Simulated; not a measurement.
System: tellurium atom, Te, net charge 0, triplet state.

Parts of the frozen-core correlation energy in def2-SVP (unnamed code hartree). Frozen orbitals: 9; correlated occupied orbitals by spin: 4 and 2; virtual: 13 and 15. Open shells are spin-unrestricted. Spin-orbit coupling is left out. In def2 rows, elements after Kr have scalar-relativistic effective core potentials.

```json
[
 {"term": "reference (HF)", "value": "-266.99681"},
 {"term": "MP2 opposite-spin", "value": "(withheld)"},
 {"term": "MP2 same-spin", "value": "-0.01510"},
 {"term": "CCSD correlation", "value": "(withheld)"},
 {"term": "(T)", "value": "(withheld)"},
 {"term": "CCSDT minus CCSD(T)", "value": "-0.00019"},
 {"term": "CCSDT(Q) minus CCSD(T)", "value": "-0.00027"},
 {"term": "T1 diagnostic", "value": "0.007"},
 {"term": "largest doubles amplitude", "value": "0.057"},
 {"term": "<S^2> of the reference", "value": "2.007"}
]
```

Task: Some entries are withheld; supply them.

Result: 
- MP2 opposite-spin, value: -0.04472
- CCSD correlation, value: -0.07364
- (T), value: -0.00076
